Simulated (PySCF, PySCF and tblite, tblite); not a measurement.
# C3H5NO: conformers and averaged spectra, part 2 of 3

PySCF and tblite. Atoms count from 0. The steps go on from the part before.

## (11) Shieldings, conformer 2: PBE0/pcSseg-2

The job: settings as JSON, then the geometry in Å.

```
{"job": {"xc": "PBE0", "basis": "pcSseg-2", "kind": "nmr", "pop": false}, "charge": 0, "multiplicity": 1}
N      2.724054     0.270757    -0.648347
C      1.746719    -0.064893    -0.127306
C      0.493530    -0.448293     0.505490
C     -0.651517     0.529196     0.207121
O     -1.820502     0.165798     0.874608
H      0.225342    -1.461552     0.160564
H      0.639633    -0.509486     1.595624
H     -0.790510     0.610408    -0.887682
H     -0.370837     1.530796     0.566467
H     -2.187029    -0.618076     0.451762
```

Standard output:

```text
coarse grid: 8512 points
cycle   1  E = -246.9902181726  dE =  5.649e-01  |g| = 7.037e-01  |ddm| = 2.136e+00
cycle   2  E = -246.7586802489  dE =  2.315e-01  |g| = 1.283e+00  |ddm| = 1.616e+00
cycle   3  E = -247.0785084277  dE = -3.198e-01  |g| = 2.135e-01  |ddm| = 1.138e+00
cycle   4  E = -247.0868651171  dE = -8.357e-03  |g| = 8.221e-02  |ddm| = 1.581e-01
cycle   5  E = -247.0881608220  dE = -1.296e-03  |g| = 1.615e-02  |ddm| = 5.944e-02
cycle   6  E = -247.0882191797  dE = -5.836e-05  |g| = 2.747e-03  |ddm| = 1.521e-02
cycle   7  E = -247.0882206409  dE = -1.461e-06  |g| = 7.333e-04  |ddm| = 2.634e-03
final grid: 82688 points
cycle   8  E = -247.0892344489  dE = -7.093e-05  |g| = 7.732e-03  |ddm| = 3.738e-02
cycle   9  E = -247.0892262602  dE =  8.189e-06  |g| = 1.024e-02  |ddm| = 1.057e-02
cycle  10  E = -247.0892465894  dE = -2.033e-05  |g| = 1.335e-03  |ddm| = 6.081e-03
cycle  11  E = -247.0892468745  dE = -2.851e-07  |g| = 5.376e-04  |ddm| = 1.288e-03
cycle  12  E = -247.0892469191  dE = -4.464e-08  |g| = 2.682e-04  |ddm| = 3.814e-04
cycle  13  E = -247.0892469343  dE = -1.517e-08  |g| = 4.000e-05  |ddm| = 1.718e-04
cycle  14  E = -247.0892469346  dE = -3.384e-10  |g| = 8.568e-06  |ddm| = 4.042e-05
converged SCF energy = -247.0892469346

GIAO shielding tensors (ppm)
atom      isotropic    diamagn.    paramagn.     s11        s22        s33       span
  0 N      -41.249     334.434    -375.682   -215.524   -209.344    301.122    516.646
  1 C       60.357     263.779    -203.422    -55.924    -55.362    292.357    348.281
  2 C      159.862     243.506     -83.644    137.740    160.577    181.270     43.530
  3 C      119.911     239.578    -119.667     88.126    108.312    163.295     75.169
  4 O      287.873     378.970     -91.097    261.444    284.992    317.182     55.738
  5 H       29.194      29.971      -0.777     25.177     28.925     33.481      8.303
  6 H       28.786      28.284       0.502     24.925     28.188     33.244      8.319
  7 H       27.425      30.674      -3.249     22.868     28.092     31.313      8.446
  8 H       27.568      28.988      -1.420     23.297     28.346     31.062      7.764
  9 H       30.958      31.053      -0.095     22.378     27.965     42.532     20.154
```

Wall time 19 s (1 thread of Arm Neoverse V2, shared host); peak memory 1 GiB.

In short: HOMO -8.70 eV, LUMO -0.11 eV; dipole 3.59 D.

## (12) Single-point energy, conformer 2: PBE0/def2-TZVP

The job, as its differences from that of step 11:

```diff
@@ -1,2 +1,2 @@
-{"job": {"xc": "PBE0", "basis": "pcSseg-2", "kind": "nmr", "pop": false}, "charge": 0, "multiplicity": 1}
+{"job": {"xc": "PBE0", "basis": "def2-TZVP", "kind": "sp"}, "charge": 0, "multiplicity": 1}
 N      2.724054     0.270757    -0.648347
```

Standard output:

```text
coarse grid: 8512 points
cycle   1  E = -246.9991851309  dE =  5.710e-01  |g| = 7.005e-01  |ddm| = 2.373e+00
cycle   2  E = -246.7706048311  dE =  2.286e-01  |g| = 1.280e+00  |ddm| = 2.372e+00
cycle   3  E = -247.0869259187  dE = -3.163e-01  |g| = 2.152e-01  |ddm| = 1.746e+00
cycle   4  E = -247.0953486138  dE = -8.423e-03  |g| = 8.232e-02  |ddm| = 1.870e-01
cycle   5  E = -247.0966459343  dE = -1.297e-03  |g| = 1.665e-02  |ddm| = 8.243e-02
cycle   6  E = -247.0967081540  dE = -6.222e-05  |g| = 2.555e-03  |ddm| = 1.785e-02
cycle   7  E = -247.0967094221  dE = -1.268e-06  |g| = 7.632e-04  |ddm| = 3.172e-03
final grid: 82688 points
cycle   8  E = -247.0878994556  dE = -4.442e-05  |g| = 8.200e-03  |ddm| = 5.591e-02
cycle   9  E = -247.0878898518  dE =  9.604e-06  |g| = 1.091e-02  |ddm| = 1.257e-02
cycle  10  E = -247.0879124315  dE = -2.258e-05  |g| = 1.318e-03  |ddm| = 7.798e-03
cycle  11  E = -247.0879127050  dE = -2.735e-07  |g| = 5.165e-04  |ddm| = 1.685e-03
cycle  12  E = -247.0879127470  dE = -4.199e-08  |g| = 2.490e-04  |ddm| = 4.491e-04
cycle  13  E = -247.0879127603  dE = -1.325e-08  |g| = 3.617e-05  |ddm| = 1.940e-04
cycle  14  E = -247.0879127606  dE = -2.820e-10  |g| = 7.955e-06  |ddm| = 4.308e-05
converged SCF energy = -247.0879127606
```

It took 5.3 s on 1 thread of Arm Neoverse V2, shared host; peak memory 0.78 GiB.

This run: HOMO -8.65 eV, LUMO 0.29 eV; dipole 3.62 D.

## (13) Shieldings, conformer 3: PBE0/pcSseg-2

The job: settings as JSON, then the geometry in Å.

```
{"job": {"xc": "PBE0", "basis": "pcSseg-2", "kind": "nmr", "pop": false}, "charge": 0, "multiplicity": 1}
N      2.903802     0.061095     0.520499
C      1.783093    -0.208526     0.620533
C      0.367378    -0.527047     0.727142
C     -0.502715     0.336223    -0.177623
O     -1.822373    -0.074889     0.028188
H      0.213312    -1.588032     0.473401
H      0.043778    -0.397696     1.772338
H     -0.176134     0.202918    -1.227400
H     -0.345805     1.402134     0.079124
H     -2.399506     0.441827    -0.541607
```

Standard output:

```text
coarse grid: 8512 points
cycle   1  E = -246.9930849102  dE =  5.709e-01  |g| = 6.997e-01  |ddm| = 2.128e+00
cycle   2  E = -246.7747795442  dE =  2.183e-01  |g| = 1.257e+00  |ddm| = 1.688e+00
cycle   3  E = -247.0798099456  dE = -3.050e-01  |g| = 2.102e-01  |ddm| = 1.202e+00
cycle   4  E = -247.0878090013  dE = -7.999e-03  |g| = 8.237e-02  |ddm| = 1.585e-01
cycle   5  E = -247.0891318515  dE = -1.323e-03  |g| = 1.457e-02  |ddm| = 5.893e-02
cycle   6  E = -247.0891792514  dE = -4.740e-05  |g| = 2.620e-03  |ddm| = 1.422e-02
cycle   7  E = -247.0891806047  dE = -1.353e-06  |g| = 7.353e-04  |ddm| = 2.224e-03
final grid: 82688 points
cycle   8  E = -247.0898156283  dE = -7.301e-05  |g| = 7.343e-03  |ddm| = 4.054e-02
cycle   9  E = -247.0898095649  dE =  6.063e-06  |g| = 9.340e-03  |ddm| = 1.021e-02
cycle  10  E = -247.0898267419  dE = -1.718e-05  |g| = 1.192e-03  |ddm| = 5.857e-03
cycle  11  E = -247.0898269630  dE = -2.211e-07  |g| = 4.956e-04  |ddm| = 1.205e-03
cycle  12  E = -247.0898269984  dE = -3.530e-08  |g| = 2.659e-04  |ddm| = 3.527e-04
cycle  13  E = -247.0898270132  dE = -1.485e-08  |g| = 4.312e-05  |ddm| = 1.640e-04
cycle  14  E = -247.0898270136  dE = -3.839e-10  |g| = 8.444e-06  |ddm| = 4.101e-05
converged SCF energy = -247.0898270136

GIAO shielding tensors (ppm)
atom      isotropic    diamagn.    paramagn.     s11        s22        s33       span
  0 N      -39.976     334.092    -374.068   -216.473   -206.983    303.529    520.002
  1 C       59.433     263.318    -203.885    -57.138    -57.033    292.470    349.608
  2 C      162.977     241.793     -78.816    142.813    164.197    181.920     39.107
  3 C      120.232     239.191    -118.959     97.068    100.178    163.449     66.381
  4 O      300.436     381.392     -80.956    259.703    262.112    379.494    119.791
  5 H       28.835      28.115       0.720     24.604     28.248     33.655      9.051
  6 H       28.833      27.648       1.185     24.601     28.256     33.643      9.042
  7 H       27.421      30.581      -3.160     23.171     27.744     31.347      8.176
  8 H       27.417      30.148      -2.731     23.158     27.738     31.355      8.197
  9 H       30.814      30.490       0.324     21.070     26.764     44.606     23.536
```

It took 18 s on 1 thread of Arm Neoverse V2, shared host; peak memory 1.1 GiB.

This run: HOMO -8.64 eV, LUMO 0.10 eV; dipole 3.88 D.

## (14) Single-point energy, conformer 3: PBE0/def2-TZVP

The job, as its differences from that of step 13:

```diff
@@ -1,2 +1,2 @@
-{"job": {"xc": "PBE0", "basis": "pcSseg-2", "kind": "nmr", "pop": false}, "charge": 0, "multiplicity": 1}
+{"job": {"xc": "PBE0", "basis": "def2-TZVP", "kind": "sp"}, "charge": 0, "multiplicity": 1}
 N      2.903802     0.061095     0.520499
```

Standard output:

```text
coarse grid: 8512 points
cycle   1  E = -247.0020600875  dE =  5.771e-01  |g| = 6.969e-01  |ddm| = 2.369e+00
cycle   2  E = -246.7864979645  dE =  2.156e-01  |g| = 1.255e+00  |ddm| = 2.927e+00
cycle   3  E = -247.0882748441  dE = -3.018e-01  |g| = 2.121e-01  |ddm| = 2.131e+00
cycle   4  E = -247.0963597098  dE = -8.085e-03  |g| = 8.250e-02  |ddm| = 2.183e-01
cycle   5  E = -247.0976857473  dE = -1.326e-03  |g| = 1.501e-02  |ddm| = 8.485e-02
cycle   6  E = -247.0977363244  dE = -5.058e-05  |g| = 2.439e-03  |ddm| = 1.608e-02
cycle   7  E = -247.0977374957  dE = -1.171e-06  |g| = 7.724e-04  |ddm| = 2.704e-03
final grid: 82688 points
cycle   8  E = -247.0884769028  dE = -4.619e-05  |g| = 7.763e-03  |ddm| = 6.429e-02
cycle   9  E = -247.0884697591  dE =  7.144e-06  |g| = 9.920e-03  |ddm| = 1.309e-02
cycle  10  E = -247.0884886827  dE = -1.892e-05  |g| = 1.171e-03  |ddm| = 8.798e-03
cycle  11  E = -247.0884888970  dE = -2.143e-07  |g| = 4.472e-04  |ddm| = 1.814e-03
cycle  12  E = -247.0884889245  dE = -2.756e-08  |g| = 2.503e-04  |ddm| = 4.064e-04
cycle  13  E = -247.0884889378  dE = -1.328e-08  |g| = 3.998e-05  |ddm| = 1.926e-04
cycle  14  E = -247.0884889381  dE = -3.361e-10  |g| = 7.867e-06  |ddm| = 4.871e-05
converged SCF energy = -247.0884889381
```

Run time: 5.1 s. Hardware: 1 thread of Arm Neoverse V2, shared host; peak memory 0.78 GiB.

In short: HOMO -8.59 eV, LUMO 0.57 eV; dipole 3.90 D.

## (15) Shieldings, conformer 4: PBE0/pcSseg-2

The job: settings as JSON, then the geometry in Å.

```
{"job": {"xc": "PBE0", "basis": "pcSseg-2", "kind": "nmr", "pop": false}, "charge": 0, "multiplicity": 1}
N      2.342700     0.053059    -1.383480
C      1.533568    -0.140348    -0.579582
C      0.517714    -0.374075     0.439433
C     -0.732735     0.492681     0.261671
O     -1.334624     0.345363    -0.984639
H      0.246642    -1.443990     0.415620
H      0.963908    -0.189630     1.430754
H     -0.453362     1.553554     0.352482
H     -1.421592     0.266855     1.099595
H     -1.653337    -0.558815    -1.074382
```

Standard output:

```text
coarse grid: 8512 points
cycle   1  E = -246.9853175881  dE =  5.733e-01  |g| = 7.132e-01  |ddm| = 2.144e+00
cycle   2  E = -246.7465273638  dE =  2.388e-01  |g| = 1.298e+00  |ddm| = 1.537e+00
cycle   3  E = -247.0776844520  dE = -3.312e-01  |g| = 2.147e-01  |ddm| = 1.061e+00
cycle   4  E = -247.0860387235  dE = -8.354e-03  |g| = 8.582e-02  |ddm| = 1.520e-01
cycle   5  E = -247.0874500382  dE = -1.411e-03  |g| = 1.587e-02  |ddm| = 5.823e-02
cycle   6  E = -247.0875039683  dE = -5.393e-05  |g| = 3.344e-03  |ddm| = 1.444e-02
cycle   7  E = -247.0875062515  dE = -2.283e-06  |g| = 6.929e-04  |ddm| = 2.823e-03
final grid: 82688 points
cycle   8  E = -247.0877803419  dE = -7.037e-05  |g| = 7.246e-03  |ddm| = 3.911e-02
cycle   9  E = -247.0877741482  dE =  6.194e-06  |g| = 9.351e-03  |ddm| = 1.024e-02
cycle  10  E = -247.0877911239  dE = -1.698e-05  |g| = 1.072e-03  |ddm| = 5.748e-03
cycle  11  E = -247.0877913234  dE = -1.995e-07  |g| = 3.513e-04  |ddm| = 1.013e-03
cycle  12  E = -247.0877913341  dE = -1.069e-08  |g| = 2.572e-04  |ddm| = 2.956e-04
cycle  13  E = -247.0877913479  dE = -1.386e-08  |g| = 4.457e-05  |ddm| = 1.433e-04
cycle  14  E = -247.0877913483  dE = -4.115e-10  |g| = 8.390e-06  |ddm| = 3.952e-05
converged SCF energy = -247.0877913483

GIAO shielding tensors (ppm)
atom      isotropic    diamagn.    paramagn.     s11        s22        s33       span
  0 N      -41.886     334.416    -376.302   -221.464   -208.281    304.087    525.551
  1 C       58.757     263.277    -204.520    -59.605    -54.453    290.331    349.936
  2 C      158.977     243.867     -84.890    143.880    157.205    175.846     31.966
  3 C      120.793     237.591    -116.798     93.166    111.587    157.627     64.461
  4 O      289.565     381.293     -91.727    250.567    282.842    335.286     84.719
  5 H       29.074      29.766      -0.692     24.981     28.219     34.021      9.040
  6 H       28.968      28.348       0.621     24.410     27.668     34.828     10.418
  7 H       27.537      28.708      -1.172     23.308     27.341     31.962      8.654
  8 H       27.524      28.882      -1.358     22.590     27.433     32.548      9.958
  9 H       31.259      31.407      -0.148     23.163     27.824     42.790     19.627
```

Run time: 19 s. Hardware: 1 thread of Arm Neoverse V2, shared host; peak memory 1 GiB.

In short: HOMO -8.62 eV, LUMO -0.21 eV; dipole 4.99 D.

## (16) Single-point energy, conformer 4: PBE0/def2-TZVP

The job, as its differences from that of step 15:

```diff
@@ -1,2 +1,2 @@
-{"job": {"xc": "PBE0", "basis": "pcSseg-2", "kind": "nmr", "pop": false}, "charge": 0, "multiplicity": 1}
+{"job": {"xc": "PBE0", "basis": "def2-TZVP", "kind": "sp"}, "charge": 0, "multiplicity": 1}
 N      2.342700     0.053059    -1.383480
```

Standard output:

```text
coarse grid: 8512 points
cycle   1  E = -246.9943178341  dE =  5.794e-01  |g| = 7.100e-01  |ddm| = 2.369e+00
cycle   2  E = -246.7580790620  dE =  2.362e-01  |g| = 1.296e+00  |ddm| = 2.083e+00
cycle   3  E = -247.0861455543  dE = -3.281e-01  |g| = 2.163e-01  |ddm| = 1.464e+00
cycle   4  E = -247.0945565152  dE = -8.411e-03  |g| = 8.592e-02  |ddm| = 1.826e-01
cycle   5  E = -247.0959708613  dE = -1.414e-03  |g| = 1.639e-02  |ddm| = 7.940e-02
cycle   6  E = -247.0960286969  dE = -5.784e-05  |g| = 3.122e-03  |ddm| = 1.631e-02
cycle   7  E = -247.0960307042  dE = -2.007e-06  |g| = 7.079e-04  |ddm| = 3.323e-03
final grid: 82688 points
cycle   8  E = -247.0864950481  dE = -4.458e-05  |g| = 7.688e-03  |ddm| = 5.749e-02
cycle   9  E = -247.0864875444  dE =  7.504e-06  |g| = 1.000e-02  |ddm| = 1.173e-02
cycle  10  E = -247.0865065195  dE = -1.898e-05  |g| = 1.094e-03  |ddm| = 6.495e-03
cycle  11  E = -247.0865067257  dE = -2.062e-07  |g| = 3.302e-04  |ddm| = 1.247e-03
cycle  12  E = -247.0865067357  dE = -1.006e-08  |g| = 2.397e-04  |ddm| = 3.601e-04
cycle  13  E = -247.0865067478  dE = -1.207e-08  |g| = 4.097e-05  |ddm| = 1.627e-04
cycle  14  E = -247.0865067481  dE = -3.533e-10  |g| = 8.059e-06  |ddm| = 4.449e-05
converged SCF energy = -247.0865067481
```

It took 5.3 s on 1 thread of Arm Neoverse V2, shared host; peak memory 0.79 GiB.

This run: HOMO -8.57 eV, LUMO 0.14 eV; dipole 4.96 D.

## (17) Shieldings, conformer 5: PBE0/pcSseg-2

The job: settings as JSON, then the geometry in Å.

```
{"job": {"xc": "PBE0", "basis": "pcSseg-2", "kind": "nmr", "pop": false}, "charge": 0, "multiplicity": 1}
N      2.716279    -0.559179    -0.062972
C      1.713944     0.007909     0.046223
C      0.448155     0.724344     0.152148
C     -0.748642    -0.113016    -0.275025
O     -0.872158    -1.177381     0.619509
H      0.310852     1.039267     1.199282
H      0.509342     1.638246    -0.459878
H     -0.597567    -0.454085    -1.317077
H     -1.640945     0.544695    -0.270736
H     -1.453698    -1.841519     0.238073
```

Standard output:

```text
coarse grid: 8512 points
cycle   1  E = -246.9888640299  dE =  5.754e-01  |g| = 7.052e-01  |ddm| = 2.135e+00
cycle   2  E = -246.7704129036  dE =  2.185e-01  |g| = 1.257e+00  |ddm| = 1.520e+00
cycle   3  E = -247.0787734614  dE = -3.084e-01  |g| = 2.099e-01  |ddm| = 1.078e+00
cycle   4  E = -247.0866448175  dE = -7.871e-03  |g| = 8.592e-02  |ddm| = 1.520e-01
cycle   5  E = -247.0880811492  dE = -1.436e-03  |g| = 1.441e-02  |ddm| = 5.856e-02
cycle   6  E = -247.0881252726  dE = -4.412e-05  |g| = 3.146e-03  |ddm| = 1.355e-02
cycle   7  E = -247.0881273120  dE = -2.039e-06  |g| = 7.205e-04  |ddm| = 2.580e-03
final grid: 82688 points
cycle   8  E = -247.0886001685  dE = -7.098e-05  |g| = 7.221e-03  |ddm| = 4.335e-02
cycle   9  E = -247.0885946228  dE =  5.546e-06  |g| = 9.135e-03  |ddm| = 9.923e-03
cycle  10  E = -247.0886108361  dE = -1.621e-05  |g| = 9.779e-04  |ddm| = 5.340e-03
cycle  11  E = -247.0886110091  dE = -1.730e-07  |g| = 2.537e-04  |ddm| = 9.491e-04
cycle  12  E = -247.0886110205  dE = -1.143e-08  |g| = 7.535e-05  |ddm| = 2.009e-04
cycle  13  E = -247.0886110214  dE = -9.051e-10  |g| = 4.132e-05  |ddm| = 6.220e-05
cycle  14  E = -247.0886110218  dE = -3.296e-10  |g| = 1.195e-05  |ddm| = 2.732e-05
converged SCF energy = -247.0886110218

GIAO shielding tensors (ppm)
atom      isotropic    diamagn.    paramagn.     s11        s22        s33       span
  0 N      -38.660     334.427    -373.086   -217.053   -203.960    305.035    522.088
  1 C       57.694     262.663    -204.969    -61.747    -55.841    290.671    352.418
  2 C      161.902     242.098     -80.196    147.969    162.103    175.633     27.664
  3 C      120.789     237.677    -116.888     97.573    107.429    157.366     59.794
  4 O      302.520     383.749     -81.229    254.701    277.560    375.298    120.597
  5 H       28.773      28.062       0.710     24.693     27.611     34.014      9.321
  6 H       29.104      27.863       1.241     24.294     27.886     35.132     10.838
  7 H       27.383      30.039      -2.655     23.372     26.780     31.998      8.626
  8 H       27.519      28.712      -1.194     22.755     27.146     32.656      9.901
  9 H       30.608      30.998      -0.390     21.076     26.447     44.302     23.226
```

It took 18 s on 1 thread of Arm Neoverse V2, shared host; peak memory 1.1 GiB.

In short: HOMO -8.58 eV, LUMO -0.01 eV; dipole 4.86 D.

## (18) Single-point energy, conformer 5: PBE0/def2-TZVP

The job, as its differences from that of step 17:

```diff
@@ -1,2 +1,2 @@
-{"job": {"xc": "PBE0", "basis": "pcSseg-2", "kind": "nmr", "pop": false}, "charge": 0, "multiplicity": 1}
+{"job": {"xc": "PBE0", "basis": "def2-TZVP", "kind": "sp"}, "charge": 0, "multiplicity": 1}
 N      2.716279    -0.559179    -0.062972
```

Standard output:

```text
coarse grid: 8512 points
cycle   1  E = -246.9979428075  dE =  5.816e-01  |g| = 7.023e-01  |ddm| = 2.354e+00
cycle   2  E = -246.7820298594  dE =  2.159e-01  |g| = 1.255e+00  |ddm| = 2.063e+00
cycle   3  E = -247.0872858835  dE = -3.053e-01  |g| = 2.119e-01  |ddm| = 1.513e+00
cycle   4  E = -247.0952500921  dE = -7.964e-03  |g| = 8.600e-02  |ddm| = 1.841e-01
cycle   5  E = -247.0966898802  dE = -1.440e-03  |g| = 1.489e-02  |ddm| = 8.063e-02
cycle   6  E = -247.0967374645  dE = -4.758e-05  |g| = 2.929e-03  |ddm| = 1.597e-02
cycle   7  E = -247.0967392435  dE = -1.779e-06  |g| = 7.444e-04  |ddm| = 2.922e-03
final grid: 82688 points
cycle   8  E = -247.0872684818  dE = -4.550e-05  |g| = 7.704e-03  |ddm| = 6.152e-02
cycle   9  E = -247.0872615828  dE =  6.899e-06  |g| = 9.850e-03  |ddm| = 1.181e-02
cycle  10  E = -247.0872798903  dE = -1.831e-05  |g| = 1.020e-03  |ddm| = 6.632e-03
cycle  11  E = -247.0872800770  dE = -1.867e-07  |g| = 2.398e-04  |ddm| = 1.106e-03
cycle  12  E = -247.0872800878  dE = -1.087e-08  |g| = 8.450e-05  |ddm| = 2.373e-04
cycle  13  E = -247.0872800888  dE = -1.003e-09  |g| = 5.215e-05  |ddm| = 1.201e-04
cycle  14  E = -247.0872800894  dE = -5.521e-10  |g| = 1.063e-05  |ddm| = 3.747e-05
converged SCF energy = -247.0872800894
```

Wall time 5.1 s (1 thread of Arm Neoverse V2, shared host); peak memory 0.79 GiB.

Key values: HOMO -8.53 eV, LUMO 0.37 eV; dipole 4.83 D.

## (19) Couplings, conformer 1: B3LYP/pcSseg-1+pcJ-1

The job: settings as JSON, then the geometry in Å.

```
{"job": {"xc": "B3LYP", "basis": {"default": "pcSseg-1", "H": "pcJ-1"}, "nuclei": ["H", "F", "P", "Si", "B"], "kind": "j"}, "charge": 0, "multiplicity": 1}
N      2.295794     1.152759    -0.153205
C      1.493059     0.322536    -0.233407
C      0.421664    -0.662352    -0.305035
C     -0.850979    -0.146346     0.378840
O     -1.334152     1.022734    -0.201361
H      0.213722    -0.871895    -1.366401
H      0.762823    -1.600836     0.161147
H     -0.656953    -0.032338     1.463167
H     -1.633678    -0.912193     0.268280
H     -0.702417     1.732587    -0.034554
```

Standard output:

```text
coarse grid: 8512 points
cycle   1  E = -247.1107610721  dE =  5.618e-01  |g| = 7.498e-01  |ddm| = 2.521e+00
cycle   2  E = -246.8229650296  dE =  2.878e-01  |g| = 1.406e+00  |ddm| = 1.786e+00
cycle   3  E = -247.2061725489  dE = -3.832e-01  |g| = 2.587e-01  |ddm| = 1.275e+00
cycle   4  E = -247.2191124579  dE = -1.294e-02  |g| = 8.606e-02  |ddm| = 2.032e-01
cycle   5  E = -247.2205179792  dE = -1.406e-03  |g| = 1.858e-02  |ddm| = 7.054e-02
cycle   6  E = -247.2205938665  dE = -7.589e-05  |g| = 4.098e-03  |ddm| = 1.602e-02
cycle   7  E = -247.2205974015  dE = -3.535e-06  |g| = 8.510e-04  |ddm| = 3.184e-03
final grid: 82688 points
cycle   8  E = -247.2693198128  dE = -2.574e-05  |g| = 4.915e-03  |ddm| = 1.473e-02
cycle   9  E = -247.2693165389  dE =  3.274e-06  |g| = 6.330e-03  |ddm| = 7.428e-03
cycle  10  E = -247.2693252360  dE = -8.697e-06  |g| = 6.990e-04  |ddm| = 4.170e-03
cycle  11  E = -247.2693253142  dE = -7.823e-08  |g| = 2.417e-04  |ddm| = 6.519e-04
cycle  12  E = -247.2693253191  dE = -4.860e-09  |g| = 1.713e-04  |ddm| = 2.231e-04
cycle  13  E = -247.2693253252  dE = -6.120e-09  |g| = 3.638e-05  |ddm| = 1.208e-04
cycle  14  E = -247.2693253255  dE = -2.750e-10  |g| = 5.965e-06  |ddm| = 3.166e-05
converged SCF energy = -247.2693253255

Indirect spin-spin couplings (Hz)
  i      j    bonds     total        FC       PSO       DSO        SD
  5 H    6 H    2    -18.743   -18.677     2.162    -2.228         -
  5 H    7 H    3     13.278    13.692     2.395    -2.809         -
  5 H    8 H    3      6.070     6.107     0.232    -0.269         -
  5 H    9 H    4     -0.449    -0.182     0.913    -1.180         -
  6 H    7 H    3      2.014     2.043     0.230    -0.259         -
  6 H    8 H    3      2.214     2.269     0.323    -0.378         -
  6 H    9 H    4     -0.985    -0.635     1.649    -1.999         -
  7 H    8 H    2    -13.486   -13.353     1.930    -2.064         -
  7 H    9 H    3      2.967     3.159     0.566    -0.759         -
  8 H    9 H    3     17.488    18.072     4.031    -4.616         -
```

It took 5.8 s on 1 thread of Arm Neoverse V2, shared host; peak memory 0.7 GiB.

This run: HOMO -8.19 eV, LUMO 0.07 eV; dipole 3.10 D.

(Part 2 of 3 ends here.)
